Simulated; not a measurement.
Basis-set extrapolation for C$_{5}$H$_{12}$O, SMILES `CCCC(C)O` (PBE0-D4/def2-TZVP geometry, frozen core). Multiplicity 1, RHF reference.

```json
{"": "HF", "def2-TZVPP": "-271.296990", "def2-QZVPP": "-271.309873"}
{"": "MP2 correlation", "def2-TZVPP": "-1.124955", "def2-QZVPP": "-1.199505"}
{"": "CCSD(T) correlation", "def2-TZVPP": "-1.229238", "def2-QZVPP": "not run"}
```

Energies in hartree. Use E(X) = E(∞) + A·exp(−7.88·√X) for Hartree–Fock and E(X) = E(∞) + B·X^(−2.97) for correlation, with X = 3 and 4, and add CCSD(T) minus MP2 of the smaller set to the MP2 limit.

**Question.** What is the CCSD(T) energy at the basis-set limit?

**Answer.** HF limit: -271.309873 + (-0.012883) × 0.13774 = -271.31165. MP2 limit: -1.199505 + (-0.074550) × 0.74074 = -1.25473. Higher-order term: -1.229238 − (-1.124955) = -0.10428. Total: -272.67066 hartree, 90.6 kcal/mol below CCSD(T)/def2-TZVPP.

Wall times of runs on this molecule (18 atoms): PBE0-D4/def2-TZVPP single point, 11 s; CCSD(T)/def2-TZVPP single point, 38 s. They ran on one NVIDIA H100 GPU, with 2 threads of AMD EPYC 7R13. The hosts and some GPUs were shared, and the program was a development build.
